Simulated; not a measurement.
Input for the program: U-r2SCAN/def2-TZVPP on C6H6 (SMILES c1ccccc1), 2S+1 = 3, a spin state set in the input, which need not be the lowest.

Input:
```yaml
crystal:
  periodic: [false, false, false]
  atoms:
    - {symbol: C, position_ang: [1.27917339, 0.62059473, -0.21869956]}
    - {symbol: C, position_ang: [1.13775212, -0.83877219, -0.01991923]}
    - {symbol: C, position_ang: [-0.21382833, -1.40440861, -0.22619855]}
    - {symbol: C, position_ang: [-1.27114323, -0.60439334, 0.04944424]}
    - {symbol: C, position_ang: [-1.07435607, 0.79096503, 0.30785913]}
    - {symbol: C, position_ang: [0.20132469, 1.39275939, 0.05684009]}
    - {symbol: H, position_ang: [2.22701905, 1.05100381, -0.51732758]}
    - {symbol: H, position_ang: [1.70172944, -1.25768958, 0.81886100]}
    - {symbol: H, position_ang: [-0.34366397, -2.43569125, -0.53023950]}
    - {symbol: H, position_ang: [-2.28262135, -0.99149049, 0.00059484]}
    - {symbol: H, position_ang: [-1.92819780, 1.41970763, 0.51872737]}
    - {symbol: H, position_ang: [0.27219920, 2.47368981, 0.01342709]}
basis:
  gaussian:
    orbitals: def2-TZVPP
hamiltonian:
  xc: {name: r2SCAN}
magnetization: {spin_polarized: true, initial_magnetization: 2}
```

Q: Give the final energy of this run.

A: -232.0584 hartree.

Q: How many basis functions does it have, and what does it roughly cost on one machine?

A: 270 functions; very roughly 22 core-seconds.
